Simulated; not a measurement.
Relaxed structures of CHOS2 (charge +1), closed shell (PBE0-D4/def2-TZVP; forces vanish, vibrations not checked; lower isomers may exist, and structures with a doubtful reference or unclear bonds are left out; Å). Computed with an electronic-structure code (basis: def2-TZVPP); correlated methods freeze the cores.

(1) Rank them by CCSD(T) energy, lowest first, and give each one's height above the lowest. Links in brackets join atoms within 1.22 times the sum of their covalent radii (1.1 for two metals). (Judge from chemistry; the value comes from the calculation.)
A.
CHOS₂ ([O][S][C][SH]), total charge +1
```
5
angstrom
O 2.4180 1.4964 -0.9969
C 0.1591 0.3518 -0.6152
S 1.7684 0.2811 -0.5676
S -1.3842 0.1353 -0.8480
H -1.8645 0.5604 0.3621
```
B.
CHOS₂ ([O][C][S][SH]), total charge +1
```
5
angstrom
O 0.9173 -1.2052 1.5555
C 0.8980 -0.5434 0.6477
S 0.8704 0.4184 -0.6950
S -1.1349 0.1197 -1.0945
H -1.5508 1.2105 -0.4138
```
C.
CHOS₂ ([OH][C]1[S][S]1), total charge +1
```
5
angstrom
O 0.4053 -1.2810 1.5136
C 0.3632 -0.5657 0.4761
S 1.2967 0.4323 -0.4930
S -0.8033 -0.1716 -0.6451
H 1.2717 -1.3030 1.9619
```
D.
CHOS₂ ([OH][S][C][S]), total charge +1
```
5
angstrom
O -0.9469 0.2100 -1.0571
C 0.8234 -0.5140 0.5802
S 0.6177 0.4182 -0.7536
S 1.0888 -1.3888 1.7720
H -1.4656 0.9667 -0.7336
```

T1 diagnostic: at most 0.024. The restricted Hartree–Fock reference is unstable towards an unrestricted one at one or more of these structures.

## Answers

(1) Computed: B (0.0 kJ/mol), C (48.8 kJ/mol), D (78.0 kJ/mol), A (263.3 kJ/mol). Heights count from the lowest.

For scale, one of the runs: CCSD(T)/def2-TZVPP, 160 basis functions, launched by `dft run in.yaml --threads 2 --pin off --events-out ev --progress --plain --max-ram 4352MiB`. The run took 26 s on 2 CPU threads of an Arm Neoverse V2 (shared host), with 1.1 GiB of host memory at its peak.
